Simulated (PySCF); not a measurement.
Molecule: `FC(F)Cl`, CHClF2.

Bonds (- single, = double, # triple, : aromatic): F1-C2 1.329 Å, C2-F3 1.329 Å, C2-Cl4 1.769 Å. C2 carries H5.

Spin–spin couplings on one PBE0-D3(BJ)/def2-SVP geometry, PySCF 2.14, gas phase, non-relativistic, equivalent pairs averaged; isotopes ¹³C, ¹H, ¹⁹F; basis pcJ-1.

How do the couplings (Hz) change with the functional? Times are CPU seconds on shared hosts with different chips, so compare them loosely.

## Answers


```
functional  functions  ¹J(C2,H5)  ¹J(F1,C2)  ²J(F1,F3)  ²J(F1,H5)  core-s
        HF        122      272.8     -231.9      316.5       74.3     2.4
       LDA        122      189.6     -390.8       18.6       57.6     3.1
       PBE        122      220.5     -401.5       42.5       67.5     4.7
       KT2        122      243.2     -405.7        7.1       72.2     4.8
     B3LYP        122      235.8     -371.0      107.4       70.2     5.5
      PBE0        122      225.0     -362.9      120.7       67.0     4.6
     B97-2        122      216.4     -357.1       94.2       61.8     4.6
 BHandHLYP        122      248.9     -321.3      193.1       72.6      11
 CAM-B3LYP        122      232.3     -354.3      126.1       68.6      13
```

Hardware used for the timed runs behind this: one thread of Arm Neoverse N1 (where recorded). Some machines were shared with other jobs.
